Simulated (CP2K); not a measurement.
# One shape, several levels: doublet NOF+

We compute a comparison of 3 runs (UPade/SZV-MOLOPT-SR-GTH, UB3LYP/6-31G*, UPBE0/TZV2P-MOLOPT-PBE0-GTH) of doublet NOF+. 

The calculation is run with CP2K 2026.2.

4 further runs of the same task are left out: 4 that didn't finish.

## Step 1: The molecule

NOF+ has 3 atoms, charge +1, and is taken as a doublet. SMILES of the parent species: `O=NF`. The coordinates come from a PBE0-D4/def2-TZVP relaxation. That shape belongs to the parent species and isn't relaxed for this state.

Bond lengths: O1–N2 1.127 Å, N2–F3 1.483 Å. Angles: O1–N2–F3 110.4°.

## Step 2: A single-point energy at UPade/SZV-MOLOPT-SR-GTH (core potential) (run 1)

Contents of job.inp:

```
&GLOBAL
 PROJECT job
 RUN_TYPE ENERGY
 PRINT_LEVEL MEDIUM
&END GLOBAL

&FORCE_EVAL
 METHOD Quickstep
 &DFT
  BASIS_SET_FILE_NAME BASIS_MOLOPT
  POTENTIAL_FILE_NAME GTH_POTENTIALS
  CHARGE 1
  MULTIPLICITY 2
  UNRESTRICTED_KOHN_SHAM T
  &QS
   METHOD GPW
   EPS_DEFAULT 1.0E-10
  &END QS
  ! plane-wave cutoff in Ry
  &MGRID
   CUTOFF 400
   REL_CUTOFF 50
   NGRIDS 4
  &END MGRID
  ! no periodic images
  &POISSON
   PERIODIC NONE
   POISSON_SOLVER MULTIPOLE
  &END POISSON
  &SCF
   SCF_GUESS ATOMIC
   EPS_SCF 1.0E-06
   MAX_SCF 50
   &OT
    MINIMIZER DIIS
    PRECONDITIONER FULL_ALL
   &END OT
   &OUTER_SCF
    EPS_SCF 1.0E-06
    MAX_SCF 5
   &END OUTER_SCF
  &END SCF
  &XC
   &XC_FUNCTIONAL PADE
   &END XC_FUNCTIONAL
  &END XC
  &PRINT
   &MOMENTS
    PERIODIC F
    REFERENCE COM
    MAX_MOMENT 1
   &END MOMENTS
   &MO_CUBES
    NLUMO 3
    NHOMO -1
    WRITE_CUBE F
   &END MO_CUBES
   &HIRSHFELD OFF
   &END HIRSHFELD
  &END PRINT
 &END DFT
 &SUBSYS
  ! vacuum box
  &CELL
   ABC 8.9 7.7 8
   PERIODIC NONE
  &END CELL
  &COORD
   O      0.868350     0.242970     0.504740
   N      0.148930    -0.482540     0.029910
   F     -1.017290     0.239580    -0.534650
  &END COORD
  &TOPOLOGY
   &CENTER_COORDINATES
   &END CENTER_COORDINATES
  &END TOPOLOGY
  &KIND O
   BASIS_SET SZV-MOLOPT-SR-GTH-q6
   POTENTIAL GTH-PADE-q6
  &END KIND
  &KIND N
   BASIS_SET SZV-MOLOPT-SR-GTH-q5
   POTENTIAL GTH-PADE-q5
  &END KIND
  &KIND F
   BASIS_SET SZV-MOLOPT-SR-GTH-q7
   POTENTIAL GTH-PADE-q7
  &END KIND
 &END SUBSYS
&END FORCE_EVAL
```

Run with:

```bash
OMP_NUM_THREADS=1 cp2k.psmp -i job.inp -o job.out
```

What it wrote:

```text
CP2K| version string:                                       CP2K version 2026.2
[...]
 GLOBAL| Method name                                                        CP2K
[...]
 GLOBAL| Run type                                                         ENERGY
[...]
 DFT| Spin unrestricted (spin-polarized) Kohn-Sham calculation               UKS
 DFT| Multiplicity                                                             2
[...]
 DFT| Charge                                                                   1
[...]
 FUNCTIONAL| PADE:
 QS| Method:                                                                 GPW
[...]
 QS| Density cutoff [a.u.]:                                                200.0
[...]
 QS| Relative density cutoff [a.u.]:                                        25.0
[...]
                             - Atoms:                                          3
[...]
                             - Spherical basis functions:                     12
[...]
 Number of electrons:                                                          9
[...]
     1 OT DIIS     0.15E+00    0.2     0.21736359       -48.0590902782 -4.81E+01
[...]
    49 OT DIIS     0.15E+00    0.3     0.00000083       -49.2474140573 -3.69E-11
  *** SCF run converged in    49 steps ***
[...]
  Overlap energy of the core charge distribution:               0.00000031547499
  Self energy of the core charge distribution:               -128.65387801193754
  Core Hamiltonian energy:                                     33.64135657411880
  Hartree energy:                                              55.24777678190213
  Exchange-correlation energy:                                 -9.48266971683972
  Total energy:                                               -49.24741405728135
[...]
                     Mulliken Population Analysis
 #  Atom  Element  Kind  Atomic population (alpha,beta) Net charge  Spin moment
       1     O        1         3.031304     2.771772     0.196924     0.259531
       2     N        2         2.350445     2.001683     0.647872     0.348762
       3     F        3         3.618251     3.226544     0.155205     0.391707
 # Total charge and spin        9.000000     8.000000     1.000000     1.000000
[...]
  Dipole moment [Debye]
    X=  0.7049099E+00 Y= -0.7240981E+00 Z=  0.3096396E+00  Total=      1.0569261
[...]
 HOMO - LUMO gap [eV] :    1.154112
 ENERGY| Total FORCE_EVAL ( QS ) energy [hartree]            -49.247414057281354
[...]
```

Wall time 17 s (1 thread of Arm Neoverse V2, shared host); peak memory 0.5 GiB.

## Step 3: A single-point energy at UB3LYP/6-31G(d) (spherical functions) (run 2)

Contents of qs.inp:

```
&FORCE_EVAL
   METHOD Quickstep
   &DFT
      BASIS_SET_FILE_NAME ./6_31gs.basis
      POTENTIAL_FILE_NAME POTENTIAL
      CHARGE 1
      MULTIPLICITY 2
      UKS T
      &QS
         METHOD GAPW
         EPS_DEFAULT 1.0E-10
      &END QS
      &MGRID
         CUTOFF 280
         REL_CUTOFF 50
         NGRIDS 4
      &END MGRID
      &POISSON
         PERIODIC NONE
         POISSON_SOLVER MULTIPOLE
      &END POISSON
      &SCF
         SCF_GUESS ATOMIC
         EPS_SCF 1.0E-06
         MAX_SCF 40
         &OT ON
            MINIMIZER DIIS
            PRECONDITIONER FULL_ALL
         &END OT
         &OUTER_SCF
            EPS_SCF 1.0E-06
            MAX_SCF 10
         &END OUTER_SCF
      &END SCF
      &XC
         &XC_FUNCTIONAL
            &HYB_GGA_XC_B3LYP
            &END HYB_GGA_XC_B3LYP
         &END XC_FUNCTIONAL
         &HF
            FRACTION 0.2
            &SCREENING
               EPS_SCHWARZ 1.0E-10
               SCREEN_ON_INITIAL_P F
            &END SCREENING
            &INTERACTION_POTENTIAL
               POTENTIAL_TYPE COULOMB
            &END INTERACTION_POTENTIAL
            &MEMORY
               MAX_MEMORY 1050
            &END MEMORY
         &END HF
      &END XC
      &PRINT
         &MOMENTS
            PERIODIC F
            REFERENCE COM
            MAX_MOMENT 1
         &END MOMENTS
         &MO_CUBES
            NLUMO 3
            NHOMO -1
            WRITE_CUBE F
         &END MO_CUBES
         &LOWDIN ON
         &END LOWDIN
         &HIRSHFELD OFF
         &END HIRSHFELD
         &MO_MOLDEN ON
            NDIGITS 8
            NLUMO 3
         &END MO_MOLDEN
      &END PRINT
   &END DFT
   &SUBSYS
      &CELL
         ABC [angstrom] 8.9 7.7 8
         PERIODIC NONE
      &END CELL
      &COORD
         O      5.392820     4.212755     4.519695
         N      4.673400     3.487245     4.044865
         F      3.507180     4.209365     3.480305
      &END COORD
      &KIND O
         BASIS_SET 6-31Gs
         POTENTIAL ALL
         LEBEDEV_GRID 194
         RADIAL_GRID 100
      &END KIND
      &KIND N
         BASIS_SET 6-31Gs
         POTENTIAL ALL
         LEBEDEV_GRID 194
         RADIAL_GRID 100
      &END KIND
      &KIND F
         BASIS_SET 6-31Gs
         POTENTIAL ALL
         LEBEDEV_GRID 194
         RADIAL_GRID 100
      &END KIND
   &END SUBSYS
&END FORCE_EVAL
&GLOBAL
   PROJECT_NAME qs
   RUN_TYPE ENERGY
   PRINT_LEVEL MEDIUM
&END GLOBAL
```

Run with:

```bash
OMP_NUM_THREADS=1 cp2k.psmp -i qs.inp -o qs.out
```

What it wrote:

```text
CP2K| version string:                                       CP2K version 2026.2
[...]
 GLOBAL| Method name                                                        CP2K
[...]
 GLOBAL| Run type                                                         ENERGY
[...]
 DFT| Spin unrestricted (spin-polarized) Kohn-Sham calculation               UKS
 DFT| Multiplicity                                                             2
[...]
 DFT| Charge                                                                   1
[...]
 FUNCTIONAL| HYB_GGA_XC_B3LYP:
[...]
 QS| Method:                                                                GAPW
[...]
 QS| Density cutoff [a.u.]:                                                140.0
[...]
 QS| Relative density cutoff [a.u.]:                                        25.0
[...]
                             - Atoms:                                          3
[...]
                             - Spherical basis functions:                     42
[...]
 Number of electrons:                                                         12
[...]
     1 OT DIIS     0.15E+00    1.8     0.42526265      -208.9806597543 -2.09E+02
[...]
    15 OT DIIS     0.15E+00    0.8     0.00000089      -229.2272943545 -2.38E-09
  *** SCF run converged in    15 steps ***
[...]
  Overlap energy of the core charge distribution:               0.00000058888664
  Self energy of the core charge distribution:               -225.27308665585130
  Core Hamiltonian energy:                                    -19.59239506652355
  Hartree energy:                                              37.12999100948779
  Exchange-correlation energy:                                 -7.42468883221397
  Hartree-Fock Exchange energy:                                -4.84990751804616
[...]
                     Mulliken Population Analysis
 #  Atom  Element  Kind  Atomic population (alpha,beta) Net charge  Spin moment
       1     O        1         4.079221     3.672340     0.248439     0.406881
       2     N        2         3.211748     3.067520     0.720733     0.144228
       3     F        3         4.709032     4.260140     0.030828     0.448891
 # Total charge and spin       12.000000    11.000000     1.000000     1.000000
[...]
  Dipole moment [Debye]
    X=  0.1327983E+01 Y= -0.6799841E+00 Z=  0.6594035E+00  Total=      1.6311746
[...]
 HOMO - LUMO gap [eV] :    4.181493
 ENERGY| Total FORCE_EVAL ( QS ) energy [hartree]           -229.227294354496109
[...]
```

Wall time 49 s (1 thread of Arm Neoverse V2, shared host); peak memory 0.44 GiB.

## Step 4: A single-point energy at UPBE0/TZV2P-MOLOPT-PBE0-GTH (core potential) (run 3)

Contents of mol.inp:

```
&force_eval
  method QS
  &dft
    basis_set_file_name BASIS_MOLOPT_UZH
    basis_set_file_name BASIS_ADMM_UZH
    potential_file_name POTENTIAL_UZH
    charge 1
    multiplicity 2
    unrestricted_kohn_sham T
    &qs
      method GPW
      eps_default 1.0E-10
    &end qs
    &mgrid
      cutoff 400
      rel_cutoff 50
      ngrids 4
    &end mgrid
    ! cluster boundary conditions
    &poisson
      periodic NONE
      poisson_solver MULTIPOLE
    &end poisson
    ! self-consistent field
    &scf
      scf_guess ATOMIC
      eps_scf 1.0E-06
      max_scf 30
      &ot ON
        minimizer DIIS
        preconditioner FULL_ALL
      &end ot
      &outer_scf
        eps_scf 1.0E-06
        max_scf 8
      &end outer_scf
    &end scf
    ! exchange and correlation
    &xc
      &xc_functional
        &pbe
          scale_x 0.75
          scale_c 1.0
        &end pbe
      &end xc_functional
      ! exact exchange
      &hf
        fraction 0.25
        &screening
          eps_schwarz 1.0E-09
          screen_on_initial_p F
        &end screening
        &interaction_potential
          potential_type COULOMB
        &end interaction_potential
        &memory
          max_memory 1050
        &end memory
      &end hf
    &end xc
    &auxiliary_density_matrix_method
      admm_type ADMMS
      exch_correction_func PBEX
    &end auxiliary_density_matrix_method
    &print
      &moments
        periodic F
        reference COM
        max_moment 1
      &end moments
      &mo_cubes
        nlumo 3
        nhomo -1
        write_cube F
      &end mo_cubes
      &hirshfeld OFF
      &end hirshfeld
    &end print
  &end dft
  ! structure
  &subsys
    &cell
      abc [angstrom] 8.9 7.7 8
      periodic NONE
    &end cell
    &coord
      O      0.868350     0.242970     0.504740
      N      0.148930    -0.482540     0.029910
      F     -1.017290     0.239580    -0.534650
    &end coord
    &topology
      &center_coordinates
      &end center_coordinates
    &end topology
    &kind O
      basis_set ORB TZV2P-MOLOPT-PBE0-GTH-q6
      basis_set AUX_FIT admm-tzp-q6
      potential GTH-PBE0-q6
    &end kind
    &kind N
      basis_set ORB TZV2P-MOLOPT-PBE0-GTH-q5
      basis_set AUX_FIT admm-tzp-q5
      potential GTH-PBE0-q5
    &end kind
    &kind F
      basis_set ORB TZV2P-MOLOPT-PBE0-GTH-q7
      basis_set AUX_FIT admm-tzp-q7
      potential GTH-PBE0-q7
    &end kind
  &end subsys
&end force_eval

&global
  project mol
  run_type ENERGY
  print_level MEDIUM
&end global
```

Run with:

```bash
OMP_NUM_THREADS=1 cp2k.psmp -i mol.inp > mol.out 2>&1
```

What it wrote:

```text
CP2K| version string:                                       CP2K version 2026.2
[...]
 GLOBAL| Method name                                                        CP2K
[...]
 GLOBAL| Run type                                                         ENERGY
[...]
 DFT| Spin unrestricted (spin-polarized) Kohn-Sham calculation               UKS
 DFT| Multiplicity                                                             2
[...]
 DFT| Charge                                                                   1
[...]
 FUNCTIONAL| PBE:
 QS| Method:                                                                 GPW
[...]
 QS| Density cutoff [a.u.]:                                                200.0
[...]
 QS| Relative density cutoff [a.u.]:                                        25.0
[...]
                             - Atoms:                                          3
[...]
                             - Spherical basis functions:                     87
[...]
 Number of electrons:                                                          9
[...]
     1 OT DIIS     0.15E+00    3.3     0.07750276       -47.5587827414 -4.76E+01
[...]
    11 OT DIIS     0.15E+00    2.7     0.00000059       -49.5506349374 -7.53E-10
  *** SCF run converged in    11 steps ***
[...]
  Overlap energy of the core charge distribution:               0.00000021452577
  Self energy of the core charge distribution:               -131.58593227520620
  Core Hamiltonian energy:                                     35.99019762895648
  Hartree energy:                                              56.03927791698797
  Exchange-correlation energy:                                 -7.68267005302312
  Hartree-Fock Exchange energy:                                -2.31150836968434
  Total energy:                                               -49.55063493744343
[...]
                     Mulliken Population Analysis
 #  Atom  Element  Kind  Atomic population (alpha,beta) Net charge  Spin moment
       1     O        1         3.003985     2.579045     0.416970     0.424941
       2     N        2         2.299006     2.194938     0.506056     0.104068
       3     F        3         3.697008     3.226017     0.076974     0.470991
 # Total charge and spin        9.000000     8.000000     1.000000     1.000000
[...]
  Dipole moment [Debye]
    X=  0.1462084E+01 Y= -0.6817424E+00 Z=  0.7334723E+00  Total=      1.7721300
[...]
 HOMO - LUMO gap [eV] :    5.036554
 ENERGY| Total FORCE_EVAL ( QS ) energy [hartree]            -49.550634937443427
[...]
```

Run time: 1.9 min. Hardware: 1 thread of Arm Neoverse V2, shared host; peak memory 0.74 GiB.

## Step 5: Overview of the runs

```
run                                         level  core potential  scheme  energy (Eh)  HOMO energy (eV)  LUMO energy (eV)   ⟨S²⟩  wall time
  1      UPade/SZV-MOLOPT-SR-GTH (core potential)        GTH-PADE     GPW   -49.247414            -22.15            -21.00  0.752       17 s
  2           UB3LYP/6-31G* (spherical functions)            none    GAPW  -229.227294            -20.74            -16.56  0.765       49 s
  3  UPBE0/TZV2P-MOLOPT-PBE0-GTH (core potential)        GTH-PBE0     GPW   -49.550635            -21.12            -16.08  0.773    1.9 min
```

## Step 6: Summary of results

| quantity | value |
| --- | --- |
| run 3: total energy | -49.55063 Eh |
| run 3: HOMO energy (highest over α and β) | -21.12 eV |
| run 3: LUMO energy (lowest over α and β) | -16.08 eV |
| run 3: ⟨S²⟩ | 0.773 |

Totals of different functionals can't be ranked against each other. Some runs of one species differ in core potentials or relativity; totals across that change don't compare. In run 1 the basis is minimal, so the values are rough. All runs together took 3 min, the longest 1.9 min.
